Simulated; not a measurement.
Input:

Input:
```yaml
crystal:
  periodic: [false, false, false]
  atoms:
    - {symbol: S, position_ang: [-0.00000000, -0.00000000, -1.55168481]}
    - {symbol: C, position_ang: [0.00000000, 0.00000000, 0.00000000]}
    - {symbol: S, position_ang: [0.00000000, 0.00000000, 1.55168481]}
basis:
  gaussian:
    orbitals: def2-TZVP
hamiltonian:
  xc: {name: PBE0}
total_charge: 1
magnetization: {spin_polarized: true, initial_magnetization: 1}
```

Q: Predict the final energy.

A: -833.83663 Eh (PBE0/def2-TZVP). The basis has 105 functions.
